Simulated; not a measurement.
System: rock-salt PbSe. Method: G0W0@r²SCAN (hard PAW, contour deformation).

The same calculation (at the measured cell, 28.709 Å³/atom) with different numerical settings; throughout: k mesh 2×2×2:

| run | response cutoff (eV) | empty bands | quasiparticle gap on the mesh (eV) | quasiparticle gap at Γ (eV) | rough time |
|---|---|---|---|---|---|
| 1 | 100 | 240 | 0.388 | 6.632 | 20 core-s |
| 2 | 150 | 440 | 0.475 | 6.668 | 30 core-s |
| 3 | 200 | 677 | 0.513 | 6.693 | 70 core-s |
| 4 | 250 | 947 | 0.538 | 6.700 | 2 core-min |
| 5 | 300 | 1245 | 0.548 | 6.710 | 6 core-min |
| 6 | 400 | 1916 | 0.559 | 6.718 | 10 core-min |

In the column quasiparticle gap on the mesh (eV) the first row differs from the last by -0.171 and the next to last by -0.011.

The last row is no converged limit: other settings stay fixed.

Spin–orbit coupling is not included.

Note: filled d or f shells below the valence bands can shift G0W0 gaps through exchange with them, which wasn't tested here.
